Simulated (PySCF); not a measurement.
Constitutional and geometric isomers with formula C4H6. Isolated molecules, 0 K electronic values unless said otherwise. Strings in code marks are SMILES.

These are PySCF with TPSSh-D3(BJ)/def2-TZVP // CAM-B3LYP-D3(BJ)/def2-TZVP values and carry that method's errors. Delta-SCF ions had no search for a lower state. Excitations are Tamm–Dancoff values on a coarser integration grid. The basis has no diffuse functions, so Rydberg states are missing or too high.

| species | dipole moment (D) | HOMO (eV) | vertical ionisation energy (Delta-SCF) (eV) | S1–T1 gap (TDA) (eV) | S1 oscillator strength |
|---|---|---|---|---|---|
| `CCC#C` | 0.82 | -6.98 | 9.98 | ? | 0.000 |
| `[C@H]12[C@@H](C2)C1` | ? | ? | 9.19 | 0.61 | 0.001 |
| `C=C1CC1` | 0.43 | -6.77 | 9.60 | 2.20 | 0.000 |

### Question
Fill in the missing entries.

### Answer

- `CCC#C`, S1–T1 gap (TDA) (eV): 1.39
- `[C@H]12[C@@H](C2)C1`, dipole moment (D): 0.71
- `[C@H]12[C@@H](C2)C1`, HOMO (eV): -6.36
